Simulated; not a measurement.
C$_{2}$F$_{2}$O$_{2}$ (`O=C(F)C(=O)F`), one more setting.

```yaml
crystal:
  periodic: [false, false, false]
  atoms:
    - {symbol: O, position_ang: [-1.294730, -0.545040, -0.901790]}
    - {symbol: C, position_ang: [-0.362153, -0.806579, -0.226513]}
    - {symbol: F, position_ang: [-0.225412, -1.738082, 0.146924]}
    - {symbol: C, position_ang: [0.431739, 0.737158, 0.016901]}
    - {symbol: O, position_ang: [1.308016, 0.637708, 1.072645]}
    - {symbol: F, position_ang: [-0.312845, 1.684494, -0.621862]}
basis:
  gaussian: {orbitals: STO-3G}
hamiltonian: {xc: {name: RPBE}}
output: {forces: true}
```

```sh
$ dft run in.yaml --threads 2 --pin off --events-out ev --progress --plain --max-ram 22528MiB --backend cpu
```

Shortened log:

```
Functional definition: RPBE
437 factors; integrals over basis functions are off by at most 2.9e-5 eV
mean field evaluation 1: about -11423.1838 eV, gradient 5.0e1 eV
mean field evaluation 2: about -11260.9890 eV, gradient 2.2e2 eV
mean field evaluation 4: about -11428.5667 eV, gradient 3.5e1 eV
mean field evaluation 8: about -11431.6512 eV, gradient 4.1e-1 eV
mean field evaluation 16: about -11431.5537 eV, gradient 6.2e-5 eV
mean field -11431.55372716 eV, -420.1018508876 hartree, gradient 2.8e-5 eV, S^2 0.000000; 0 other end points of the search recorded, 0 dependent functions left out
reference -11431.55373560 eV, -420.1018511977 hartree; 23, 23 occupied and 7, 7 virtual orbitals, 437 factors
Total energy: -11431.55373560 eV, -420.1018511977 hartree
Atom 0 at    -1.294730    -0.545040    -0.901790 Å, force    -9.945321     3.451702    -7.486425 eV/Å
Atom 1 at    -0.362153    -0.806579    -0.226513 Å, force    -2.896782    46.910144   -16.578543 eV/Å
Atom 2 at    -0.225412    -1.738082     0.146924 Å, force    11.073301   -48.851595    22.028948 eV/Å
Atom 3 at     0.431739     0.737158     0.016901 Å, force     4.380569    -4.966509     6.090431 eV/Å
Atom 4 at     1.308016     0.637708     1.072645 Å, force    -3.071523     2.607923    -4.247112 eV/Å
Atom 5 at    -0.312845     1.684494    -0.621862 Å, force     0.459755     0.848335     0.192701 eV/Å
Dipole moment:     0.052013    -0.164488     0.033599 e Å
```

Hardware: 2 threads of an AMD EPYC 7R13 on a shared host. Wall time 0.6 s, peak host memory 0.13 GiB.
